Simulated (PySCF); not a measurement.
Species: methoxyethene, C3H6O.
Cartesian coordinates in Å at the GFN2-xTB, normal-mode sample at 600 K level; atoms count from 1:
```
atom  x, y, z in Å
C1    -1.359   -0.419    0.566
C2    -0.737    0.718    0.222
O3     0.464    0.947   -0.368
C4     1.359    0.000   -0.364
H5    -2.400   -0.428    0.998
H6    -1.104   -1.460    0.138
H7    -1.155    1.738    0.691
H8     2.334    0.311   -0.624
H9     1.208   -0.803   -1.128
H10    1.194   -0.481    0.678
```

Method used: TDDFT B3LYP/def2-SVPD, vertical, gas phase, core orbitals frozen in the response (PySCF). The geometry is no minimum: it is one classical normal-mode sample at 600 K about the GFN2-xTB minimum, 0.99 eV above it at that level.

Ground-to-excited transition dipoles (e·a0, same axes as the geometry; the sign carries no meaning), for the states with f of 0.002 or more among the lowest 5:

```
state  E (hartree)      μx      μy     μz
   S1       0.2333   0.425   0.258  0.342
   S2       0.2431  -0.644  -0.537  0.552
   S3       0.2502   0.355   0.211  0.002
   S4       0.2648  -0.068  -0.114  0.149
   S5       0.2848  -0.318   0.029  0.006
```

Q: Work out the oscillator strengths.

A: f = (2/3) ΔE |μ|² with ΔE in hartree (27.2114 eV).

```csv
state,|μ|² (au),|μ| (D),f
S1,0.364,1.53,0.057
S2,1.007,2.55,0.163
S3,0.170,1.05,0.028
S4,0.040,0.51,0.007
S5,0.102,0.81,0.019
```

Q: Which bond between heavy atoms lies closest to the direction of the S2 transition dipole?

A: C2–O3 and C1–C2, at 26° from it; next O3–C4 at 87°.

Q: What angle do the transition dipoles of S2 and S3 make?

A: |cos θ| = |μa·μb| / (|μa| |μb|) = 0.82, so θ ≈ 35° (taken between 0 and 90°, since the signs are arbitrary).

Q: How is the summed strength of these states shared among x, y and z?

A: (2/3) Σ ΔE μα² gives 0.136 for x, 0.067 for y and 0.071 for z, 0.275 in all.

Q: What peak molar absorption coefficient would the strongest computed level give as a lone Gaussian band 0.3 eV wide at half height?

A: ε(max) = 2.175×10⁸ f / FWHM, with the width in cm⁻¹. S2: 2.175×10⁸ × 0.1633 / 2420 ≈ 15000 L mol⁻¹ cm⁻¹.

The TDDFT B3LYP/def2-SVPD run behind this (10 atoms in its input) took 6.2 s of wall time on one thread (processor not recorded).
